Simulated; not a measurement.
Saddle point of CH$_{2}$ClF$_{2}$, doublet (CHClF₂ ([F][CH]([F])[Cl]) + H → CHF₂ ([F][CH][F]) + HCl; bonds formed: Cl1–H5; bonds broken: Cl1–C2), PBE0-D4/def2-TZVP structure:

```
atom    x (Å)    y (Å)    z (Å)
 Cl1  -0.6708   0.8844  -0.4066
  C2   0.3442  -0.5920   0.2362
  F3   1.4034  -0.7463  -0.5419
  F4   0.7374  -0.3270   1.4717
  H5  -1.4979   2.2402  -0.9578
  H6  -0.3162  -1.4591   0.1984
```

Energies are electronic, without zero-point energy. Barriers and step energies count from the start structure reached by relaxing down the imaginary mode; all methods use the PBE0-D4 structures, on which another method's saddle can fall below an end. Computed with an electronic-structure code (basis: def2-TZVPP, with def2-QZVPP for the basis limit); correlated methods freeze the cores; orbitals are unrestricted. B3LYP uses VWN-RPA correlation. Extrapolation: Hartree–Fock as exp(−7.88 √X), correlation as X^−2.97.

```json
{"method": "SPW92", "barrier (eV)": "?", "step energy (eV)": "-0.704"}
{"method": "PBE-D4", "barrier (eV)": "0.153", "step energy (eV)": "-0.808"}
{"method": "BLYP-D4", "barrier (eV)": "?", "step energy (eV)": "-1.002"}
{"method": "r2SCAN-D4", "barrier (eV)": "0.126", "step energy (eV)": "-0.955"}
{"method": "B97M-V", "barrier (eV)": "0.355", "step energy (eV)": "-0.867"}
{"method": "PBE0-D4", "barrier (eV)": "0.311", "step energy (eV)": "-0.847"}
{"method": "B3LYP-D4", "barrier (eV)": "0.228", "step energy (eV)": "-1.025"}
{"method": "r2SCAN0-D4", "barrier (eV)": "0.229", "step energy (eV)": "-0.998"}
{"method": "BHLYP-D4", "barrier (eV)": "0.405", "step energy (eV)": "-1.057"}
{"method": "CAM-B3LYP-D4", "barrier (eV)": "?", "step energy (eV)": "-1.006"}
{"method": "wB97X-V", "barrier (eV)": "0.508", "step energy (eV)": "-0.866"}
{"method": "wB97M-V", "barrier (eV)": "0.488", "step energy (eV)": "-0.848"}
{"method": "B2PLYP", "barrier (eV)": "0.380", "step energy (eV)": "-0.959"}
{"method": "PBE-QIDH", "barrier (eV)": "0.499", "step energy (eV)": "-0.822"}
{"method": "RPA on PBE", "barrier (eV)": "0.499", "step energy (eV)": "-0.945"}
{"method": "HF", "barrier (eV)": "0.915", "step energy (eV)": "-1.016"}
{"method": "MP2", "barrier (eV)": "0.686", "step energy (eV)": "-0.714"}
{"method": "CCSD", "barrier (eV)": "0.540", "step energy (eV)": "-0.986"}
{"method": "CCSD(T)", "barrier (eV)": "0.496", "step energy (eV)": "-0.914"}
```

Task: Fill in the withheld barriers. (Judge from chemistry; the value comes from the calculation.)

Result: The calculation gives: BLYP-D4 0.102; SPW92 -0.085; CAM-B3LYP-D4 0.332 eV. Each is the energy of the saddle less that of the start structure, by the same method.

For comparison, the barrier by CCSD(T) at an estimated basis limit (MP2 extrapolated from triple and quadruple zeta, plus CCSD(T) − MP2 in triple zeta) is 0.453 eV.

T1 diagnostic: at most 0.017. ⟨S²⟩ of the unrestricted Hartree–Fock references: 0.75 to 0.82 (a pure state has 0.75). The unrestricted reference is spin-contaminated, which hurts MP2 most.

Labels in which every atom is bracketed show which atoms are joined, not bond orders.

For scale, one of the runs: CCSD(T)/def2-TZVPP, 163 basis functions, launched by `dft run in.yaml --threads 4 --pin off --events-out ev --progress --plain --max-ram 9574MiB`. The run took 60 s on 4 CPU threads of a Oxide Virtual Turin-like (shared host), with 3.5 GiB of host memory at its peak.
